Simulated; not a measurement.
System: C4H5, charge 0, doublet. C4H5 (SMILES [CH]1C=CC1, doublet).
B3LYP-D3(BJ)/def2-TZVP minimum from the program:
```
C
H 1 1.0930
H 1 1.0930 2 108.95
C 1 1.5309 2 115.73 3 -132.45
H 4 1.0791 1 133.51 2 64.61
C 4 1.3938 5 135.05 1 180.00
H 6 1.0818 4 133.11 5 0.00
C 6 1.3938 7 133.11 4 -180.00
H 8 1.0791 6 135.05 7 0.00
```
Charge 0, spin multiplicity 2.

Total energies in cc-pVDZ, 21 correlated electrons, 4 frozen orbitals. Open shells are spin-unrestricted; no spin-orbit coupling. Cores are frozen in correlated methods. No relativity. The UHF reference of C4H5 ([CH]1C=CC1, doublet) is spin-contaminated (<S^2> up to 0.21 over the pure value in the sets run).

| method | program | energy (Eh) | minus CCSDT(Q) (mEh) |
|---|---|---|---|
| HF | unnamed code | -154.30236 | 568.89 |
| MP2 | unnamed code | -154.79603 | 75.22 |
| CCSD | unnamed code | -154.84842 | 22.84 |
| CCSD(T) | unnamed code | -154.86830 | 2.95 |
| CCSDT(Q) | unnamed code | -154.87125 | 0.00 |

Rough core times of the program's runs on a shared machine: CCSD(T) under 20 s, CCSDT(Q) 30 min.
